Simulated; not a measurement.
A run for the program: U-CCSD(T)/cc-pVDZ on CH2O (SMILES C=O), a point of a bond scan (R = 2.215 Å).

Input:
```yaml
crystal:
  periodic: [false, false, false]
  atoms:
    - {symbol: C, position_ang: [-0.51670579, 0.09829943, 0.00047919]}
    - {symbol: O, position_ang: [0.66103162, -0.12575634, -0.00061304]}
    - {symbol: H, position_ang: [-2.02220315, -1.52648105, 0.00097383]}
    - {symbol: H, position_ang: [-0.91856377, 1.13034498, 0.00130264]}
basis:
  gaussian:
    orbitals: cc-pVDZ
correlation: {method: ccsd_t, electrons: outside_noble_gas}
scf: {omitted_lower_state_checks: [cluster_reference]}
magnetization: {spin_polarized: true, initial_magnetization: 0}
```

Program output:

```
WARN dft: RAYON_NUM_THREADS=1 ignored (pool sized by the plan → 1); use --threads N
Functional definition: HF
these checks for a lower state are left out or cut short: cluster_reference
integrals: 0.01 GiB planned
345 factors; integrals over basis functions are off by at most 1.3e-3 eV
mean field: 0.06 GiB planned
mean field evaluation 1: about -3092.2685 eV, gradient 2.1e1 eV
mean field evaluation 2: about -3092.2708 eV, gradient 2.1e1 eV
mean field evaluation 4: about -3094.1456 eV, gradient 1.8e0 eV
mean field evaluation 8: about -3094.1807 eV, gradient 3.9e-3 eV
mean field evaluation 16: about -3095.5693 eV, gradient 7.6e-2 eV
mean field evaluation 32: about -3095.5695 eV, gradient 9.6e-6 eV
mean field evaluation 64: about -3090.8954 eV, gradient 3.1e0 eV
mean field evaluation 96: about -3095.2571 eV, gradient 3.3e0 eV
mean field -3095.56949455 eV, -113.7600806722 hartree, gradient 3.2e-6 eV, S^2 0.847782; 11 other end points of the search recorded, 0 dependent functions left out
2 core orbitals not correlated
reference -3095.56949455 eV, -113.7600806722 hartree; 6, 6 occupied and 30, 30 virtual orbitals, 345 factors
second order -8.22349376 eV of doubles, -0.00000000 eV of singles
coupled cluster: 0.09 GiB planned
cycle   1  -8.12949376 eV  change    9.4e-2 eV  update   1.0e-1
cycle   2  -8.46384142 eV  change   -3.3e-1 eV  update   3.9e-2
cycle   3  -8.60279998 eV  change   -1.4e-1 eV  update   3.0e-2
cycle   4  -8.61700722 eV  change   -1.4e-2 eV  update   1.8e-2
cycle   5  -8.65030291 eV  change   -3.3e-2 eV  update   1.5e-2
cycle   6  -8.68586651 eV  change   -3.6e-2 eV  update   1.1e-2
cycle   7  -8.71805670 eV  change   -3.2e-2 eV  update   8.0e-3
cycle   8  -8.73870891 eV  change   -2.1e-2 eV  update   4.4e-3
cycle   9  -8.74385727 eV  change   -5.1e-3 eV  update   1.6e-3
cycle  10  -8.74397584 eV  change   -1.2e-4 eV  update   6.0e-4
cycle  11  -8.74469647 eV  change   -7.2e-4 eV  update   2.4e-4
cycle  12  -8.74459672 eV  change    1.0e-4 eV  update   1.0e-4
cycle  13  -8.74468647 eV  change   -9.0e-5 eV  update   5.1e-5
cycle  14  -8.74468215 eV  change    4.3e-6 eV  update   2.4e-5
cycle  15  -8.74465354 eV  change    2.9e-5 eV  update   1.1e-5
cycle  16  -8.74466560 eV  change   -1.2e-5 eV  update   5.0e-6
cycle  17  -8.74467007 eV  change   -4.5e-6 eV  update   2.8e-6
coupled cluster: 0.09 GiB planned
perturbative correction -0.40687841 eV, -0.0149525056 hartree
WARN: the results are in doubt because among natural orbitals full CI differs from the method by -0.122 eV
Total energy: -3104.72104303 eV, -114.0963938757 hartree
In doubt: among natural orbitals full CI differs from the method by -0.122 eV
Checks for a lower state left out: cluster_reference
```

Self-consistency was reached. Its determinant has ⟨S²⟩ = 0.85, a mixture of spin states.

Warnings raised: large difference.

Cost: about 2.8 core-seconds (a rough figure).
